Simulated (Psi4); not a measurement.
# A workflow on B2NH5 (SMILES BNB)

Aim: a geometry optimisation (singlet B2NH5, CAM-B3LYP/def2-SVPD), then a single-point energy (doublet [B2NH5]+, UCAM-B3LYP/def2-SVPD), then a geometry optimisation (doublet [B2NH5]+, UCAM-B3LYP/def2-SVPD), then a single-point energy (doublet [B2NH5]−, UCAM-B3LYP/def2-SVPD), then a structure relaxation (doublet [B2NH5]−, UCAM-B3LYP/def2-SVPD) of B2H5N. 

The results are computed with Psi4 1.11.

## 1. The molecule

The species is B2NH5 (8 atoms), meant as a singlet with charge 0. SMILES: `BNB`. Geometry: relaxed at PBE0-D4/def2-TZVP. The run starts from this shape.

Bond lengths: B1–N2 1.417 Å, N2–B3 1.417 Å, B1–H4 1.194 Å, B1–H5 1.197 Å, N2–H6 1.011 Å, B3–H7 1.197 Å, B3–H8 1.194 Å. Angles: B1–N2–B3 125.8°, B1–N2–H6 117.1°, B3–N2–H6 117.1°, N2–B1–H4 118.5°, N2–B1–H5 119.5°, N2–B3–H7 119.4°, N2–B3–H8 118.5°, H4–B1–H5 122.0°, H7–B3–H8 122.0°.

## 2. A geometry optimisation at CAM-B3LYP/def2-SVPD (density fitting) (run 1)

input.in reads:

```
memory 1.6 GB

molecule mol {
  B
  N 1 1.416929
  B 2 1.416834 1 125.77932
  H 1 1.193786 2 118.53672 3 -0.01522
  H 1 1.196611 4 122.00956 2 179.97568
  H 2 1.010844 3 117.11571 1 179.99444
  H 3 1.196667 2 119.44614 6 0.00447
  H 3 1.193785 7 122.01561 2 -179.98576
  units angstrom
  symmetry c1
}

set {
  basis     def2-SVPD
  reference rks
}

e_tot, wfn = optimize("cam-b3lyp", return_wfn=True)
```

Command:

```console
$ psi4 -n 1 input.in input.out
```

input.out:

```text
[...]
  Running in c1 symmetry.
[...]
  Nuclear repulsion =   58.239730953417137
[...]
  Multiplicity = 1
[...]
  Nalpha       = 11
  Nbeta        = 11
[...]
    Number of basis functions: 100
[...]
   @DF-RKS iter   1:  -107.21106857303111   -7.03441e-01   5.78020e-03 DIIS/ADIIS
[...]
   @DF-RKS iter   7:  -107.36508552504509   -5.13012e-12   6.05493e-09 DIIS
[...]
    Orbital Energies [Eh]
    ---------------------
    Doubly Occupied:
       1A    -14.412299     2A     -6.844549     3A     -6.844504
       4A     -0.956264     5A     -0.619358     6A     -0.611210
       7A     -0.502490     8A     -0.461801     9A     -0.409969
      10A     -0.401153    11A     -0.392359
[...]
  @DF-RKS Final Energy:  -107.36508552504509
   => Energetics <=
    Nuclear Repulsion Energy =             58.1097178317809764
    One-Electron Energy =                -257.8517516426314842
    Two-Electron Energy =                 104.4194936526071302
    DFT Exchange-Correlation Energy =     -12.0425453668017237
    Empirical Dispersion Energy =           0.0000000000000000
    VV10 Nonlocal Energy =                  0.0000000000000000
    Total Energy =                       -107.3650855250450888
[...]
 Multipole Moments:
 ------------------------------------------------------------------------------------
     Multipole            Electronic (a.u.)      Nuclear  (a.u.)        Total (a.u.)
 ------------------------------------------------------------------------------------
 L = 1.  Multiply by 2.5417464519 to convert [e a0] to [Debye]
 Dipole X            :          0.0016121           -0.0012805            0.0003316
 Dipole Y            :          0.5158117           -0.0814648            0.4343469
 Dipole Z            :          0.2607837           -0.0411741            0.2196096
 Magnitude           :                                                    0.4867090
[...]
  -Total Gradient:
     Atom            X                  Y                   Z
    ------   -----------------  -----------------  -----------------
       1        0.000312479128     0.000001091646     0.000113379714
       2       -0.000028411059    -0.000078243483    -0.000045694607
       3       -0.000199533791     0.000091371202    -0.000061712754
       4       -0.000109337305     0.000033303835    -0.000016296220
       5       -0.000111318595    -0.000008822042    -0.000008519903
       6       -0.000003753153    -0.000058827609    -0.000028414524
       7        0.000072604888    -0.000013331377    -0.000002774843
       8        0.000067363206     0.000006395777     0.000036351080
[...]
    Final optimized geometry and variables:
    Molecular point group: c1
    Full point group: C1
    Geometry (in Angstrom), charge = 0, multiplicity = 1:
    B
    N             1    1.417476
    B             2    1.417482      1  126.360453
    H             1    1.199970      2  118.873017      3    0.103930
    H             1    1.202283      4  121.761601      2 -179.783145
    H             2    1.014598      3  116.819163      1  179.998210
    H             3    1.202280      2  119.365811      6   -0.069394
    H             3    1.199970      7  121.761306      2  179.863353
    Psi4 run time: 0:00:22.72
[...]
```

The script printed:

```text
Optimizer: Optimization complete!
```

Run time: 24 s. Hardware: 1 thread of Intel Xeon 6975P-C (Granite Rapids), shared host; peak memory 0.81 GiB.

Step by step:

| step | energy from the first frame kept (eV) | largest force (eV/Å) |
| --- | --- | --- |
| 0 | 0.0000 | 0.1696 |
| 1 | -0.0023 | 0.0311 |
| 2 | -0.0024 | 0.0117 |
| 3 | -0.0024 | 0.0171 |

After the run. Bond lengths: B1–N2 1.417 Å, N2–B3 1.417 Å, B1–H4 1.200 Å, B1–H5 1.202 Å, N2–H6 1.015 Å, B3–H7 1.202 Å, B3–H8 1.200 Å. Angles: B1–N2–B3 126.4°, B1–N2–H6 116.8°, B3–N2–H6 116.8°, N2–B1–H4 118.9°, N2–B1–H5 119.4°, N2–B3–H7 119.4°, N2–B3–H8 118.9°, H4–B1–H5 121.8°, H7–B3–H8 121.8°.

## 3. The doublet cation: the energy at UCAM-B3LYP/def2-SVPD (density fitting) (run 2)

b2h5n.xyz reads:

```xyz
8
B2H5N
B     -0.831975     0.653032    -0.696223
N      0.256645     0.375725     0.168211
B      0.702449    -0.907442     0.573176
H     -1.461892    -0.263413    -1.147066
H     -1.102756     1.795367    -0.955514
H      0.766530     1.173582     0.532698
H      1.645289    -0.997449     1.313736
H      0.126588    -1.877027     0.163034
```

b2h5n.py reads:

```python
import psi4

psi4.set_memory(1600000000)
psi4.set_num_threads(1)
psi4.core.set_output_file('b2h5n.out', False)

with open('b2h5n.xyz') as f:
    atoms = ''.join(f.readlines()[2:])
molecule = psi4.geometry('1 2\n' + atoms + 'symmetry c1')

psi4.set_options(dict(basis='def2-SVPD', reference='uks'))

e, wfn = psi4.energy('cam-b3lyp', return_wfn=True)
print(f'total energy {e:.8f} hartree = {e * 27.211386:.5f} eV')
```

Command:

```console
$ python b2h5n.py
```

b2h5n.out:

```text
[...]
  Running in c1 symmetry.
[...]
  Nuclear repulsion =   58.109724996540130
[...]
  Multiplicity = 2
[...]
  Nalpha       = 11
  Nbeta        = 10
[...]
    Number of basis functions: 100
[...]
   @DF-UKS iter   1:  -106.80917558106435   -3.10390e-01   5.33040e-03 ADIIS/DIIS
[...]
   @DF-UKS iter   9:  -106.92815022761708   -1.76543e-07   9.27844e-07 DIIS
[...]
   @S^2 Observed:                7.571514774E-01
[...]
    Orbital Energies [Eh]
    ---------------------
    Alpha Occupied:
       1A    -14.657988     2A     -7.122527     3A     -7.122476
       4A     -1.202916     5A     -0.883452     6A     -0.861247
       7A     -0.777547     8A     -0.728552     9A     -0.678259
      10A     -0.673228    11A     -0.649350
    Alpha Virtual:
      12A     -0.246313    13A     -0.169875    14A     -0.126553
      15A     -0.082675    16A     -0.081378    17A     -0.062998
      18A     -0.057814    19A     -0.035479    20A     -0.026596
      21A     -0.012546    22A     -0.006263    23A      0.010641
      24A      0.022973    25A      0.044897    26A      0.048283
[...]
  @DF-UKS Final Energy:  -106.92815022761708
   => Energetics <=
    Nuclear Repulsion Energy =             58.1097249965401303
    One-Electron Energy =                -252.1749343473097440
    Two-Electron Energy =                  98.9635223908464638
    DFT Exchange-Correlation Energy =     -11.8264632676939438
    Empirical Dispersion Energy =           0.0000000000000000
    VV10 Nonlocal Energy =                  0.0000000000000000
    Total Energy =                       -106.9281502276170812
[...]
 Multipole Moments:
 ------------------------------------------------------------------------------------
     Multipole            Electronic (a.u.)      Nuclear  (a.u.)        Total (a.u.)
 ------------------------------------------------------------------------------------
 L = 1.  Multiply by 2.5417464519 to convert [e a0] to [Debye]
 Dipole X            :          0.1064853           -0.0466539            0.0598314
 Dipole Y            :          0.1650955           -0.0717424            0.0933531
 Dipole Z            :          0.0744866           -0.0317763            0.0427103
 Magnitude           :                                                    0.1188224
[...]
```

Standard output:

```text
total energy -106.92815023 hartree = -2909.66317 eV
```

It took 8.4 s on 1 thread of Intel Xeon 6975P-C (Granite Rapids), shared host; peak memory 0.76 GiB.

## 4. The doublet cation: a structure relaxation at UCAM-B3LYP/def2-SVPD (density fitting) (run 3)

input.inp reads:

```
memory 1600 MB

molecule {
  1 2
  B
  N 1 R2
  B 2 R3 1 A3
  H 1 R4 2 A4 3 D4
  H 1 R5 4 A5 2 D5
  H 2 R6 1 A6 4 D6
  H 3 R7 2 A7 6 D7
  H 3 R8 7 A8 2 D8

  R2 = 1.417476
  R3 = 1.417482
  A3 = 126.36043
  R4 = 1.199969
  A4 = 118.87304
  D4 = 0.10396
  R5 = 1.202283
  A5 = 121.76159
  D5 = -179.78316
  R6 = 1.014598
  A6 = 116.82039
  D6 = -179.89435
  R7 = 1.20228
  A7 = 119.36579
  D7 = -0.06932
  R8 = 1.19997
  A8 = 121.76127
  D8 = 179.86338
  symmetry c1
}

set globals {
  basis def2-SVPD
  reference uks
  geom_maxiter 50
}

energy_value = optimize('cam-b3lyp')
print_variables()
```

Command:

```console
$ psi4 input.inp input.out -n 1
```

input.out:

```text
[...]
  Running in c1 symmetry.
[...]
  Nuclear repulsion =   58.109728591924480
[...]
  Multiplicity = 2
[...]
  Nalpha       = 11
  Nbeta        = 10
[...]
    Number of basis functions: 100
[...]
   @DF-UKS iter   1:  -106.80917554069148   -3.10390e-01   5.33040e-03 DIIS/ADIIS
[...]
   @DF-UKS iter   8:  -106.96008675348922   -1.17808e-11   7.99046e-09 DIIS
[...]
   @S^2 Observed:                7.551183874E-01
[...]
    Orbital Energies [Eh]
    ---------------------
    Alpha Occupied:
       1A    -14.667701     2A     -7.133595     3A     -7.133505
       4A     -1.225778     5A     -0.923300     6A     -0.851140
       7A     -0.787816     8A     -0.725241     9A     -0.702893
      10A     -0.669706    11A     -0.604865
    Alpha Virtual:
      12A     -0.236138    13A     -0.193508    14A     -0.126863
      15A     -0.121824    16A     -0.080586    17A     -0.079969
      18A     -0.071219    19A     -0.037305    20A     -0.019335
      21A     -0.017114    22A      0.007295    23A      0.012721
      24A      0.019268    25A      0.041250    26A      0.055314
[...]
  @DF-UKS Final Energy:  -106.96008675348922
   => Energetics <=
    Nuclear Repulsion Energy =             59.5451347966761375
    One-Electron Energy =                -254.8524100963887236
    Two-Electron Energy =                 100.1804091821774136
    DFT Exchange-Correlation Energy =     -11.8332206359540546
    Empirical Dispersion Energy =           0.0000000000000000
    VV10 Nonlocal Energy =                  0.0000000000000000
    Total Energy =                       -106.9600867534892217
[...]
 Multipole Moments:
 ------------------------------------------------------------------------------------
     Multipole            Electronic (a.u.)      Nuclear  (a.u.)        Total (a.u.)
 ------------------------------------------------------------------------------------
 L = 1.  Multiply by 2.5417464519 to convert [e a0] to [Debye]
 Dipole X            :         -0.0000465            0.0000459           -0.0000006
 Dipole Y            :          0.7696589           -0.9701785           -0.2005196
 Dipole Z            :          0.5908278           -0.7447606           -0.1539327
 Magnitude           :                                                    0.2527912
[...]
  -Total Gradient:
     Atom            X                  Y                   Z
    ------   -----------------  -----------------  -----------------
       1        0.000073494258     0.000033869307    -0.000040383580
       2        0.000000666830     0.000045300138     0.000034723157
       3       -0.000076330517    -0.000030464346     0.000043025236
       4       -0.000033989915     0.000000495034     0.000012215677
       5       -0.000025032973    -0.000009955873     0.000016714826
       6        0.000000361727     0.000000368528     0.000000291787
       7        0.000025810221     0.000013637613    -0.000013915687
       8        0.000035023865     0.000011988945    -0.000002589552
[...]
    Final optimized geometry and variables:
    Molecular point group: c1
    Full point group: C1
    Geometry (in Angstrom), charge = 1, multiplicity = 2:
    B
    N             1          R2
    B             2          R3      1          A3
    H             1          R4      2          A4      3          D4
    H             1          R5      4          A5      2          D5
    H             2          R6      1          A6      4          D6
    H             3          R7      2          A7      6          D7
    H             3          R8      7          A8      2          D8
    A3        =  104.9763027172
    A4        =  109.6776298383
[...]
```

On the terminal:

```text
Optimizer: Optimization complete!
```

It took 2.6 min on 1 thread of Intel Xeon 6975P-C (Granite Rapids), shared host; peak memory 0.82 GiB.

Step by step:

| step | energy from the first frame kept (eV) | largest force (eV/Å) |
| --- | --- | --- |
| 0 | 0.0000 | 3.2679 |
| 1 | -0.4809 | 1.2405 |
| 2 | -0.7140 | 0.8489 |
| 3 | -0.7507 | 0.5703 |
| 4 | -0.7699 | 1.0401 |
| 5 | -0.7828 | 0.4404 |
| 6 | -0.7987 | 0.7396 |
| 7 | -0.8302 | 0.3392 |
| 8 | -0.8577 | 0.4499 |
| 9 | -0.8666 | 0.2823 |
| 10 | -0.8689 | 0.0479 |
| 11 | -0.8689 | 0.0202 |
| 12 | -0.8690 | 0.0057 |
| 13 | -0.8690 | 0.0048 |

After the run. Bond lengths: B1–N2 1.390 Å, N2–B3 1.390 Å, B1–H4 1.319 Å, B1–H5 1.199 Å, N2–H6 1.019 Å, B3–H7 1.199 Å, B3–H8 1.319 Å. Angles: B1–N2–B3 105.0°, B1–N2–H6 127.5°, B3–N2–H6 127.5°, N2–B1–H4 109.7°, N2–B1–H5 138.6°, N2–B3–H7 138.6°, N2–B3–H8 109.7°, H4–B1–H5 111.8°, H7–B3–H8 111.8°.

(Continued in part 2 of 2.)
